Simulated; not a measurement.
## Molecular dynamics, step by step

CH2S3 (SMILES S.S=C=S), closed shell, PBE0-D4/def2-SVP. Settings (timestep in fs, temperature in K; T counts 12 degrees of freedom):

```yaml
hamiltonian: {xc: pbe0, dispersion: d4}
md: {n_steps: 60, timestep: 0.75, temperature: 100, ensemble: nve, seed: 328, initial_velocities: maxwell_boltzmann}
```

Start (the SMILES describes the start alone):

S1  (-0.448, -0.147, -2.212)
H2  (0.217, 0.896, -1.694)
H3  (-0.045, -0.960, -1.224)
S4  (-0.777, 1.350, 1.760)
C5  (0.092, 0.072, 1.713)
S6  (0.961, -1.210, 1.657)
(Å)

```json
{"step": "0", "time (fs)": "0.00", "potential energy less the start (meV)": "0.0", "kinetic energy (meV)": "51.7", "T (K)": "100"}
{"step": "4", "time (fs)": "3.00", "potential energy less the start (meV)": "8.5", "kinetic energy (meV)": "43.5", "T (K)": "84"}
{"step": "8", "time (fs)": "6.00", "potential energy less the start (meV)": "8.5", "kinetic energy (meV)": "43.3", "T (K)": "84"}
{"step": "12", "time (fs)": "9.00", "potential energy less the start (meV)": "12.4", "kinetic energy (meV)": "39.6", "T (K)": "77"}
{"step": "16", "time (fs)": "12.00", "potential energy less the start (meV)": "6.4", "kinetic energy (meV)": "45.3", "T (K)": "88"}
{"step": "20", "time (fs)": "15.00", "potential energy less the start (meV)": "19.2", "kinetic energy (meV)": "32.8", "T (K)": "63"}
{"step": "24", "time (fs)": "18.00", "potential energy less the start (meV)": "17.4", "kinetic energy (meV)": "34.4", "T (K)": "67"}
{"step": "28", "time (fs)": "21.00", "potential energy less the start (meV)": "22.5", "kinetic energy (meV)": "29.5", "T (K)": "57"}
{"step": "32", "time (fs)": "24.00", "potential energy less the start (meV)": "11.3", "kinetic energy (meV)": "40.4", "T (K)": "78"}
{"step": "36", "time (fs)": "27.00", "potential energy less the start (meV)": "12.4", "kinetic energy (meV)": "39.6", "T (K)": "77"}
{"step": "40", "time (fs)": "30.00", "potential energy less the start (meV)": "2.0", "kinetic energy (meV)": "49.7", "T (K)": "96"}
{"step": "44", "time (fs)": "33.00", "potential energy less the start (meV)": "14.1", "kinetic energy (meV)": "37.9", "T (K)": "73"}
{"step": "48", "time (fs)": "36.00", "potential energy less the start (meV)": "12.0", "kinetic energy (meV)": "39.8", "T (K)": "77"}
{"step": "52", "time (fs)": "39.00", "potential energy less the start (meV)": "16.0", "kinetic energy (meV)": "36.0", "T (K)": "70"}
{"step": "56", "time (fs)": "42.00", "potential energy less the start (meV)": "5.5", "kinetic energy (meV)": "46.2", "T (K)": "89"}
{"step": "60", "time (fs)": "45.00", "potential energy less the start (meV)": "19.3", "kinetic energy (meV)": "32.7", "T (K)": "63"}
```

Step 32, positions (Å) and forces (eV/Å):

```
atom       x       y       z      Fx      Fy      Fz
  S1  -0.471  -0.120  -2.218   0.002  -0.053   0.030
  H2   0.150   0.892  -1.590   0.016   0.230  -0.005
  H3   0.128  -0.994  -1.388  -0.013  -0.173   0.010
  S4  -0.786   1.348   1.724   0.560  -0.598  -0.095
  C5   0.127   0.072   1.695  -0.581   0.432   0.147
  S6   0.977  -1.235   1.708   0.016   0.162  -0.086
```

Step 44, positions (Å) and forces (eV/Å):

| atom | x | y | z | Fx | Fy | Fz |
| --- | --- | --- | --- | --- | --- | --- |
| S1 | -0.478 | -0.109 | -2.217 | 0.148 | -0.468 | 0.193 |
| H2 | 0.091 | 0.942 | -1.592 | 0.086 | -0.112 | 0.099 |
| H3 | 0.176 | -1.059 | -1.469 | -0.229 | 0.585 | -0.254 |
| S4 | -0.774 | 1.333 | 1.707 | -0.242 | 0.443 | -0.054 |
| C5 | 0.112 | 0.067 | 1.703 | 0.154 | -0.414 | 0.076 |
| S6 | 0.977 | -1.228 | 1.724 | 0.083 | -0.034 | -0.060 |

Step 48, positions (Å) and forces (eV/Å):

```csv
atom,x,y,z,Fx,Fy,Fz
S1,-0.480,-0.106,-2.217,-0.264,-0.101,-0.270
H2,0.077,0.940,-1.586,0.157,0.016,0.171
H3,0.182,-1.038,-1.505,0.113,0.090,0.137
S4,-0.769,1.328,1.701,-0.539,0.830,-0.044
C5,0.105,0.064,1.707,0.478,-0.797,0.051
S6,0.978,-1.225,1.728,0.055,-0.038,-0.046
```

Last step (60):

S1  (-0.490, -0.097, -2.218)
H2  (0.074, 0.916, -1.526)
H3  (0.280, -1.000, -1.522)
S4  (-0.765, 1.326, 1.682)
C5  (0.099, 0.036, 1.720)
S6  (0.983, -1.223, 1.742)
(Å)

Hardware: 4 CPU threads of an Intel Xeon, shared host. Wall time about 42 s.
